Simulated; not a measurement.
# Structure relaxation of TaGa

Computed with DFT PBE, scalar-relativistic, plane waves, PAW. Cutoff 420 eV, Γ-centred k mesh, Gaussian smearing, no spin polarisation in the final step.

This is the end of a relaxation of cell and atoms.

```
Ta Ga
1.0
     0.00000    3.24879    3.24879
     3.24879    0.00000    3.24879
     3.24879    3.24879    0.00000
Ta Ga
2 2
Direct
  0.50000 0.50000 0.50000
  0.75000 0.75000 0.75000
  0.00000 0.00000 0.00000
  0.25000 0.25000 0.25000
```

The zero of energy is the elements' standard structures at the same level; no fitted shifts are applied.

Problem. What space group does it have?

Solution. Fd-3m (No. 227). Conventional cell: a = 6.498 Å. Around Ta lie 4 Ta at 2.81 Å, 4 Ga at 2.81 Å and 6 Ga at 3.25 Å; Ga has 4 Ta at 2.81 Å, 4 Ga at 2.81 Å and 6 Ta at 3.25 Å.

Problem. What is its formation energy per atom?

Solution. 0.28 eV/atom.

Problem. Is it a metal?

Solution. Yes, bands cross the Fermi level on the 12×12×12 mesh.

The final run used a 12×12×12 mesh on its 4-atom cell and 0.10 eV smearing. The k mesh leaves about 4 meV/atom of noise in metals. Spin–orbit coupling is left out. The cell came from a trial start, so TaGa may not exist in this structure.

Time and hardware: 5 timed runs behind this needed 2.6 to 45 s of wall time each (median 8.6 s), on one thread (processor not recorded). Of these: PBE single point, 2.6 s; PBE cell relaxation (2 runs), 8.6 to 45 s each. This isn't a like-for-like benchmark. The program was a development build.
